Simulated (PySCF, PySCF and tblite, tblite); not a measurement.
# C2H6S: conformers and averaged spectra

Which conformers does C2H6S (`CCS`) populate, and what do their averaged NMR parameters look like?

Programs: PySCF 2.14.0 with density-fitted response routines of our own, and tblite 0.8.0. All values are computed, except where a source is named. Atoms count from 0 throughout.

### Step 1. The molecule as given

9 atoms, charge 0, multiplicity 1; geometry from: MMFF94s geometry.

Bonds of the start (Å): C0–C1 1.50, C0–H3 1.10, C0–H4 1.11, C0–H5 1.09, C1–H6 1.10, C1–H7 1.09, C1–S2 1.82, S2–H8 1.34.

### Step 2. GFN2-xTB relaxation, conformer 1

The job: settings as JSON, then the geometry in Å.

```
{"job": {"xc": "GFN2-xTB", "basis": "xTB", "kind": "relax"}, "charge": 0, "multiplicity": 1}
C     -0.830900     0.388900    -0.279000
C      0.197400    -0.583700     0.217900
S      1.704400    -0.529300    -0.797600
H     -1.142700     0.170100    -1.314100
H     -1.736400     0.338300     0.357200
H     -0.476800     1.422300    -0.247600
H      0.476100    -0.348500     1.256700
H     -0.189900    -1.602300     0.210100
H      2.012300     0.750100    -0.543600
```

Launch:

```bash
$ OMP_NUM_THREADS=1 python ens_run.py task.json out
```

One launch serves the whole session.

Log:

```text
step      E/eV     max force
  0    -287.81585    1.178
  1    -287.83718    0.280
  2    -287.84087    0.225
  3    -287.84417    0.174
  4    -287.84613    0.138
  5    -287.84762    0.124
  6    -287.84806    0.053
  7    -287.84824    0.045
  8    -287.84838    0.038
  9    -287.84838    0.038
 10    -287.84845    0.026
 11    -287.84852    0.024
 12    -287.84856    0.028
 13    -287.84867    0.030
 14    -287.84872    0.025
 15    -287.84876    0.020
 16    -287.84879    0.021
 17    -287.84883    0.024
 18    -287.84886    0.016
 19    -287.84888    0.009
 20    -287.84889    0.012
 21    -287.84891    0.019
 22    -287.84894    0.022
 23    -287.84897    0.019
 24    -287.84900    0.018
 25    -287.84903    0.018
 26    -287.84906    0.024
 27    -287.84909    0.023
 28    -287.84912    0.016
 29    -287.84914    0.014
 30    -287.84916    0.018
 31    -287.84919    0.023
 32    -287.84922    0.023
 33    -287.84925    0.016
 34    -287.84927    0.014
 35    -287.84928    0.013
 36    -287.84929    0.014
 37    -287.84931    0.011
 38    -287.84931    0.006
 39    -287.84932    0.004
 40    -287.84932    0.003
```

Relaxing gained 0.033 eV and moved the atoms by 0.04 Å on average (rms).

GFN2-xTB relaxation, conformer 2:

The job: settings as JSON, then the geometry in Å.

```
{"job": {"xc": "GFN2-xTB", "basis": "xTB", "kind": "relax"}, "charge": 0, "multiplicity": 1}
C     -0.988300    -0.450600    -0.094400
C      0.207900     0.427800     0.177000
S      1.750300    -0.544800     0.037500
H     -1.913500     0.152600    -0.007000
H     -0.972800    -0.858300    -1.102000
H     -1.071600    -1.280500     0.612700
H      0.251300     1.261100    -0.523300
H      0.162300     0.841000     1.202600
H      2.588000     0.457700     0.327500
```

Log:

```text
step      E/eV     max force
  0    -287.76633    0.893
  1    -287.78136    0.196
  2    -287.78294    0.114
  3    -287.78448    0.108
  4    -287.78526    0.093
  5    -287.78594    0.084
  6    -287.78623    0.047
  7    -287.78641    0.050
  8    -287.78660    0.047
  9    -287.78675    0.048
 10    -287.78684    0.025
 11    -287.78684    0.025
 12    -287.78687    0.022
 13    -287.78694    0.020
 14    -287.78696    0.018
 15    -287.78699    0.012
 16    -287.78701    0.013
 17    -287.78704    0.017
 18    -287.78705    0.015
 19    -287.78707    0.012
 20    -287.78708    0.011
 21    -287.78709    0.011
 22    -287.78710    0.008
 23    -287.78711    0.004
```

The energy fell by 0.021 eV, and the atoms moved 0.02 Å (root mean square).

### Step 3. DFT optimisation, start 1: PBE0-D3(BJ)/def2-SVP

The job: settings as JSON, then the geometry in Å.

```
{"job": {"kind": "geom", "xc": "PBE0", "basis": "def2-SVP", "d3": "d3bj", "grid": 1, "maxiter": 40}, "charge": 0, "multiplicity": 1}
C     -0.853681     0.403347    -0.271452
C      0.192430    -0.566390     0.241259
S      1.707771    -0.555984    -0.784180
H     -1.099818     0.183162    -1.307681
H     -1.758918     0.320743     0.326930
H     -0.491448     1.428158    -0.211887
H      0.483098    -0.341512     1.267521
H     -0.164533    -1.594396     0.190007
H      1.998660     0.728865    -0.590403
```

Log:

```text
step      E/eV     max force
  0    -12996.01846   0.8387
  1    -12996.04543   0.2169
  2    -12996.04648   0.0361
  3    -12996.04673   0.0391
  4    -12996.04675   0.0042
```

Run time: 6.3 s. Hardware: 1 thread of Intel Xeon 6975P-C, shared host; peak memory 0.31 GiB.

Relaxing gained 0.028 eV and moved the atoms by 0.04 Å on average (rms).

### Step 4. DFT optimisation, start 2: PBE0-D3(BJ)/def2-SVP

The job: settings as JSON, then the geometry in Å.

```
{"job": {"kind": "geom", "xc": "PBE0", "basis": "def2-SVP", "d3": "d3bj", "grid": 1, "maxiter": 40}, "charge": 0, "multiplicity": 1}
C     -1.004393    -0.441670    -0.094101
C      0.195961     0.439418     0.187638
S      1.737494    -0.552330     0.032637
H     -1.919941     0.139379    -0.006042
H     -0.945292    -0.852521    -1.099442
H     -1.043250    -1.267002     0.613280
H      0.260001     1.258612    -0.528501
H      0.163068     0.836973     1.201947
H      2.451643     0.172566     0.891037
```

Log:

```text
step      E/eV     max force
  0    -12995.96491   0.6996
  1    -12995.99618   0.4733
  2    -12995.98437   0.3867
  3    -12996.00194   0.0740
  4    -12996.00328   0.3771
  5    -12996.00675   0.1555
  6    -12996.00881   0.0744
  7    -12996.00925   0.3161
  8    -12996.01061   0.0611
  9    -12996.01100   0.0135
```

It took 11 s on 1 thread of Intel Xeon 6975P-C, shared host; peak memory 0.32 GiB.

The energy fell by 0.046 eV, and the atoms moved 0.15 Å (root mean square).

### Step 5. Shieldings, conformer 1: PBE0/pcSseg-1

The job: settings as JSON, then the geometry in Å.

```
{"job": {"xc": "PBE0", "basis": "pcSseg-1", "kind": "nmr", "pop": true}, "charge": 0, "multiplicity": 1}
C     -0.868433     0.399857    -0.271116
C      0.205185    -0.550005     0.221687
S      1.717107    -0.566258    -0.793308
H     -1.144303     0.176793    -1.312378
H     -1.773370     0.323360     0.353478
H     -0.523408     1.445080    -0.232981
H      0.475095    -0.346443     1.269525
H     -0.148047    -1.592625     0.186585
H      2.073735     0.716234    -0.561377
```

Log:

```text
coarse grid: 7520 points
cycle   1  E = -477.7046126616  dE =  4.411e-02  |g| = 2.548e-01  |ddm| = 2.456e+00
cycle   2  E = -477.7071664915  dE = -2.554e-03  |g| = 2.545e-01  |ddm| = 5.248e-01
cycle   3  E = -477.7242329186  dE = -1.707e-02  |g| = 2.677e-02  |ddm| = 2.374e-01
cycle   4  E = -477.7243726991  dE = -1.398e-04  |g| = 1.527e-02  |ddm| = 4.799e-02
cycle   5  E = -477.7244306684  dE = -5.797e-05  |g| = 2.697e-03  |ddm| = 1.749e-02
cycle   6  E = -477.7244321148  dE = -1.446e-06  |g| = 9.382e-04  |ddm| = 2.543e-03
final grid: 66400 points
cycle   7  E = -477.7445018359  dE = -1.326e-05  |g| = 6.693e-03  |ddm| = 1.746e-02
cycle   8  E = -477.7444951007  dE =  6.735e-06  |g| = 8.389e-03  |ddm| = 1.283e-02
cycle   9  E = -477.7445128449  dE = -1.774e-05  |g| = 5.281e-04  |ddm| = 7.509e-03
cycle  10  E = -477.7445129140  dE = -6.902e-08  |g| = 1.131e-04  |ddm| = 5.754e-04
cycle  11  E = -477.7445129169  dE = -2.967e-09  |g| = 2.687e-05  |ddm| = 9.514e-05
cycle  12  E = -477.7445129171  dE = -1.628e-10  |g| = 6.406e-06  |ddm| = 2.665e-05
converged SCF energy = -477.7445129171

GIAO shielding tensors (ppm)
atom      isotropic    diamagn.    paramagn.     s11        s22        s33       span
  0 C      161.529     247.767     -86.238    144.076    155.460    185.052     40.976
  1 C      159.006     248.102     -89.096    142.393    162.560    172.065     29.672
  2 S      563.557    1054.924    -491.367    413.215    495.721    781.734    368.519
  3 H       29.931      29.365       0.567     26.405     28.150     35.238      8.833
  4 H       29.850      29.295       0.555     25.146     26.911     37.492     12.346
  5 H       30.346      30.185       0.160     26.583     28.845     35.608      9.025
  6 H       28.660      30.140      -1.480     22.257     28.170     35.553     13.296
  7 H       29.345      29.733      -0.388     23.689     28.164     36.182     12.493
  8 H       29.850      29.457       0.392     23.102     28.078     38.369     15.267
```

It took 3.7 s on 1 thread of Intel Xeon 6975P-C, shared host; peak memory 0.41 GiB.

Key values: HOMO -6.79 eV, LUMO 0.62 eV; dipole 1.77 D.

### Step 6. Single-point energy, conformer 1: PBE0/def2-TZVP

The job, as its differences from that of step 5:

```diff
@@ -1,2 +1,2 @@
-{"job": {"xc": "PBE0", "basis": "pcSseg-1", "kind": "nmr", "pop": true}, "charge": 0, "multiplicity": 1}
+{"job": {"xc": "PBE0", "basis": "def2-TZVP", "kind": "sp"}, "charge": 0, "multiplicity": 1}
 C     -0.868433     0.399857    -0.271116
```

Log:

```text
coarse grid: 7520 points
cycle   1  E = -477.7984448127  dE =  3.471e-02  |g| = 2.708e-01  |ddm| = 1.981e+00
cycle   2  E = -477.7995612327  dE = -1.116e-03  |g| = 2.772e-01  |ddm| = 5.031e-01
cycle   3  E = -477.8195638438  dE = -2.000e-02  |g| = 3.238e-02  |ddm| = 2.338e-01
cycle   4  E = -477.8197466600  dE = -1.828e-04  |g| = 1.969e-02  |ddm| = 4.316e-02
cycle   5  E = -477.8198439041  dE = -9.724e-05  |g| = 3.133e-03  |ddm| = 1.624e-02
cycle   6  E = -477.8198457895  dE = -1.885e-06  |g| = 1.089e-03  |ddm| = 2.466e-03
final grid: 66400 points
cycle   7  E = -477.8154954030  dE = -2.851e-05  |g| = 7.940e-03  |ddm| = 2.925e-02
cycle   8  E = -477.8154871868  dE =  8.216e-06  |g| = 9.409e-03  |ddm| = 1.132e-02
cycle   9  E = -477.8155083655  dE = -2.118e-05  |g| = 8.965e-04  |ddm| = 6.881e-03
cycle  10  E = -477.8155085590  dE = -1.936e-07  |g| = 2.113e-04  |ddm| = 7.163e-04
cycle  11  E = -477.8155085700  dE = -1.094e-08  |g| = 4.366e-05  |ddm| = 1.665e-04
cycle  12  E = -477.8155085704  dE = -4.297e-10  |g| = 1.210e-05  |ddm| = 4.242e-05
converged SCF energy = -477.8155085704
```

It took 2.2 s on 1 thread of Intel Xeon 6975P-C, shared host; peak memory 0.55 GiB.

In short: HOMO -6.76 eV, LUMO 0.47 eV; dipole 1.66 D.

### Step 7. Shieldings, conformer 2: PBE0/pcSseg-1

The job: settings as JSON, then the geometry in Å.

```
{"job": {"xc": "PBE0", "basis": "pcSseg-1", "kind": "nmr", "pop": false}, "charge": 0, "multiplicity": 1}
C     -1.006804    -0.438870    -0.108909
C      0.199269     0.401906     0.264060
S      1.699203    -0.636889     0.206339
H     -1.922134     0.172118    -0.088572
H     -0.901261    -0.858967    -1.120973
H     -1.140110    -1.276276     0.593229
H      0.313720     1.244127    -0.435499
H      0.082604     0.814519     1.277817
H      2.570804     0.311757     0.610961
```

Log:

```text
coarse grid: 7520 points
cycle   1  E = -477.7028715132  dE =  4.432e-02  |g| = 2.566e-01  |ddm| = 2.462e+00
cycle   2  E = -477.7036110995  dE = -7.396e-04  |g| = 2.689e-01  |ddm| = 5.400e-01
cycle   3  E = -477.7227580412  dE = -1.915e-02  |g| = 2.536e-02  |ddm| = 2.565e-01
cycle   4  E = -477.7228803753  dE = -1.223e-04  |g| = 1.397e-02  |ddm| = 4.376e-02
cycle   5  E = -477.7229283158  dE = -4.794e-05  |g| = 3.109e-03  |ddm| = 1.717e-02
cycle   6  E = -477.7229303937  dE = -2.078e-06  |g| = 9.241e-04  |ddm| = 2.671e-03
final grid: 66400 points
cycle   7  E = -477.7433136823  dE = -1.304e-05  |g| = 6.486e-03  |ddm| = 1.711e-02
cycle   8  E = -477.7433080209  dE =  5.661e-06  |g| = 7.965e-03  |ddm| = 1.190e-02
cycle   9  E = -477.7433239282  dE = -1.591e-05  |g| = 5.719e-04  |ddm| = 6.949e-03
cycle  10  E = -477.7433240114  dE = -8.317e-08  |g| = 1.024e-04  |ddm| = 6.083e-04
cycle  11  E = -477.7433240137  dE = -2.350e-09  |g| = 2.702e-05  |ddm| = 8.449e-05
cycle  12  E = -477.7433240139  dE = -1.593e-10  |g| = 7.353e-06  |ddm| = 2.633e-05
converged SCF energy = -477.7433240139

GIAO shielding tensors (ppm)
atom      isotropic    diamagn.    paramagn.     s11        s22        s33       span
  0 C      168.604     247.110     -78.505    157.062    162.236    186.515     29.453
  1 C      160.033     248.800     -88.767    145.976    160.914    173.209     27.233
  2 S      599.893    1055.065    -455.172    456.509    490.864    852.307    395.799
  3 H       29.960      28.932       1.027     25.435     27.041     37.403     11.969
  4 H       30.165      29.246       0.919     25.979     28.439     36.079     10.100
  5 H       30.143      29.071       1.072     25.969     28.394     36.065     10.095
  6 H       28.738      30.452      -1.714     22.715     27.997     35.503     12.788
  7 H       28.775      30.263      -1.488     22.792     28.015     35.519     12.727
  8 H       29.488      29.071       0.417     21.906     26.871     39.688     17.782
```

It took 2.5 s on 1 thread of Intel Xeon 6975P-C, shared host; peak memory 0.42 GiB.

In short: HOMO -6.73 eV, LUMO 0.57 eV; dipole 1.76 D.

### Step 8. Single-point energy, conformer 2: PBE0/def2-TZVP

The job, as its differences from that of step 7:

```diff
@@ -1,2 +1,2 @@
-{"job": {"xc": "PBE0", "basis": "pcSseg-1", "kind": "nmr", "pop": false}, "charge": 0, "multiplicity": 1}
+{"job": {"xc": "PBE0", "basis": "def2-TZVP", "kind": "sp"}, "charge": 0, "multiplicity": 1}
 C     -1.006804    -0.438870    -0.108909
```

Log:

```text
coarse grid: 7520 points
cycle   1  E = -477.7970879762  dE =  3.466e-02  |g| = 2.715e-01  |ddm| = 1.988e+00
cycle   2  E = -477.7960286977  dE =  1.059e-03  |g| = 2.911e-01  |ddm| = 5.323e-01
cycle   3  E = -477.8182917681  dE = -2.226e-02  |g| = 3.234e-02  |ddm| = 2.494e-01
cycle   4  E = -477.8184840356  dE = -1.923e-04  |g| = 1.773e-02  |ddm| = 4.209e-02
cycle   5  E = -477.8185615004  dE = -7.746e-05  |g| = 3.857e-03  |ddm| = 1.614e-02
cycle   6  E = -477.8185646458  dE = -3.145e-06  |g| = 1.145e-03  |ddm| = 3.004e-03
final grid: 66400 points
cycle   7  E = -477.8146458517  dE = -2.754e-05  |g| = 7.517e-03  |ddm| = 2.829e-02
cycle   8  E = -477.8146395662  dE =  6.286e-06  |g| = 8.628e-03  |ddm| = 1.056e-02
cycle   9  E = -477.8146571230  dE = -1.756e-05  |g| = 9.279e-04  |ddm| = 6.372e-03
cycle  10  E = -477.8146573368  dE = -2.138e-07  |g| = 2.041e-04  |ddm| = 7.421e-04
cycle  11  E = -477.8146573470  dE = -1.022e-08  |g| = 3.740e-05  |ddm| = 1.637e-04
cycle  12  E = -477.8146573473  dE = -2.991e-10  |g| = 1.070e-05  |ddm| = 2.969e-05
converged SCF energy = -477.8146573473
```

Wall time 2.2 s (1 thread of Intel Xeon 6975P-C, shared host); peak memory 0.54 GiB.

This run: HOMO -6.72 eV, LUMO 0.43 eV; dipole 1.66 D.

### Step 9. Averages: properties at PBE0/pcSseg-1

The job: settings as JSON, then the geometry in Å.

```
{"job": {"study": "conf", "smiles": "CCS", "search": {"seed": 7615, "n_embed": 90, "ff_keep": 14, "window": 4.0, "nmax": 5, "temps": [180, 230, 298.15, 330, 400], "t_ref": 298.15, "order": 0.0005, "geom": true}, "level": {"nmr": {"xc": "PBE0", "basis": "pcSseg-1"}, "sp": {"xc": "PBE0", "basis": "def2-TZVP"}}, "kind": "conf"}, "charge": 0, "multiplicity": 1}
C     -0.868433     0.399857    -0.271116
C      0.205185    -0.550005     0.221687
S      1.717107    -0.566258    -0.793308
H     -1.144303     0.176793    -1.312378
H     -1.773370     0.323360     0.353478
H     -0.523408     1.445080    -0.232981
H      0.475095    -0.346443     1.269525
H     -0.148047    -1.592625     0.186585
H      2.073735     0.716234    -0.561377
```

Log:

```text
conformer  sym    E(xTB)   E(DFT)   G(298.15 K)  weight  dipole/D
    1     C1      0.000    0.000    0.000   0.7667    1.665
    2     Cs      1.349    0.569    0.705   0.2333    1.663

mean shielding (ppm) by class
class atoms           180 K      230 K   298.15 K      330 K      400 K
  0 C  0            162.604    162.896     163.18    163.281    163.453
  1 C  1            159.162    159.204    159.246     159.26    159.285
  2 S  2            569.078    570.576    572.034    572.552    573.439
  3 H  3,4,5         30.049     30.051     30.053     30.054     30.055
  4 H  6,7           28.965     28.955     28.945     28.942     28.936
  5 H  8             29.795      29.78     29.765      29.76     29.751
```

It took 11 s on 1 thread of Intel Xeon 6975P-C, shared host. This counts the runs that the step sums up.

The search (ETKDG and KDG, MMFF94s, GFN2-xTB) embedded 90 structures, kept 2 distinct ones after the force field and 2 after xTB; 2 were carried on (window 4.0 kcal/mol at the search's own energies). Energies: PBE0/def2-TZVP with D3(BJ).

Conformer by conformer (298 K):

```
no.  group  mirror pair  ΔE xTB  ΔE DFT    ΔG  weight (%)  μ (D)  C0–C1–S2–H8 (°)      A, B, C (GHz)
  1     C1          yes    0.00    0.00  0.00        76.7   1.67               64  29.00, 5.27, 4.84
  2     Cs           no    1.35    0.57  0.70        23.3   1.66             -178  28.68, 5.46, 4.87
```

Energies in kcal/mol. ΔG holds xTB vibrations and rotation, symmetry numbers and mirror pairs.

Weights (%) by temperature:

```
no.  180 K  230 K  298 K  330 K  400 K
  1   84.8   80.7   76.7   75.2   72.8
  2   15.2   19.3   23.3   24.8   27.2
```

Other ways of weighting, at the same temperature:

```
                                  scheme    1   2  mean μ (D)
                         DFT free energy   77  23        1.67
            DFT energy, symmetry counted   84  16        1.67
                        DFT energy alone   72  28        1.66
            xTB energy, symmetry counted   95   5        1.67
                         xTB free energy   92   8        1.67
                   lowest conformer only  100   0        1.67
                           equal weights   50  50        1.66
conformers found from three starts alone  100   0        1.67
```

Shifts against references run at the same level (¹H TMS 31.27, ¹³C TMS 184.4, ³³S CS2 496 ppm of shielding), by class of atoms, at 298 K:

```
     atoms                         environment  no. 1  no. 2  average
        C1                 sp3 CH2 bonded to S   25.4   24.4     25.2
        C0                       methyl carbon   22.9   15.8     21.2
    H6, H7  hydrogen on an sp3 CH2 bonded to S   2.26   2.51     2.32
        H8          hydrogen on a thiol sulfur   1.42   1.78     1.50
H3, H4, H5         hydrogen on a methyl carbon   1.22   1.18     1.21
        S2                        thiol sulfur    -68   -104      -76
```

Effective distances for nuclear Overhauser effects, ⟨r⁻⁶⟩^(−1/6) over all pairs of two classes (Å): H3···H6 2.64; H6···H8 2.80; H3···H8 3.20.

### Step 10. Shieldings, conformer 1: PBE0/pcSseg-1

The job: settings as JSON, then the geometry in Å.

```
{"job": {"xc": "PBE0", "basis": "pcSseg-1", "kind": "nmr", "pop": false}, "charge": 0, "multiplicity": 1}
C     -0.868433     0.399857    -0.271116
C      0.205185    -0.550005     0.221687
S      1.717107    -0.566258    -0.793308
H     -1.144303     0.176793    -1.312378
H     -1.773370     0.323360     0.353478
H     -0.523408     1.445080    -0.232981
H      0.475095    -0.346443     1.269525
H     -0.148047    -1.592625     0.186585
H      2.073735     0.716234    -0.561377
```

Log:

```text
coarse grid: 7520 points
cycle   1  E = -477.7046126616  dE =  4.411e-02  |g| = 2.548e-01  |ddm| = 2.456e+00
cycle   2  E = -477.7071664915  dE = -2.554e-03  |g| = 2.545e-01  |ddm| = 5.248e-01
cycle   3  E = -477.7242329186  dE = -1.707e-02  |g| = 2.677e-02  |ddm| = 2.374e-01
cycle   4  E = -477.7243726991  dE = -1.398e-04  |g| = 1.527e-02  |ddm| = 4.799e-02
cycle   5  E = -477.7244306684  dE = -5.797e-05  |g| = 2.697e-03  |ddm| = 1.749e-02
cycle   6  E = -477.7244321148  dE = -1.446e-06  |g| = 9.382e-04  |ddm| = 2.543e-03
final grid: 66400 points
cycle   7  E = -477.7445018359  dE = -1.326e-05  |g| = 6.693e-03  |ddm| = 1.746e-02
cycle   8  E = -477.7444951007  dE =  6.735e-06  |g| = 8.389e-03  |ddm| = 1.283e-02
cycle   9  E = -477.7445128449  dE = -1.774e-05  |g| = 5.281e-04  |ddm| = 7.509e-03
cycle  10  E = -477.7445129140  dE = -6.902e-08  |g| = 1.131e-04  |ddm| = 5.754e-04
cycle  11  E = -477.7445129169  dE = -2.967e-09  |g| = 2.687e-05  |ddm| = 9.514e-05
cycle  12  E = -477.7445129171  dE = -1.628e-10  |g| = 6.406e-06  |ddm| = 2.665e-05
converged SCF energy = -477.7445129171

GIAO shielding tensors (ppm)
atom      isotropic    diamagn.    paramagn.     s11        s22        s33       span
  0 C      161.529     247.767     -86.238    144.076    155.460    185.052     40.976
  1 C      159.006     248.102     -89.096    142.393    162.560    172.065     29.672
  2 S      563.557    1054.924    -491.367    413.215    495.721    781.734    368.519
  3 H       29.931      29.365       0.567     26.405     28.150     35.238      8.833
  4 H       29.850      29.295       0.555     25.146     26.911     37.492     12.346
  5 H       30.346      30.185       0.160     26.583     28.845     35.608      9.025
  6 H       28.660      30.140      -1.480     22.257     28.170     35.553     13.296
  7 H       29.345      29.733      -0.388     23.689     28.164     36.182     12.493
  8 H       29.850      29.457       0.392     23.102     28.078     38.369     15.267
```

Run time: 3.1 s. Hardware: 1 thread of Intel Xeon 6975P-C, shared host; peak memory 0.42 GiB.

Key values: HOMO -6.79 eV, LUMO 0.62 eV; dipole 1.77 D.

(Continued in part 2 of 3.)
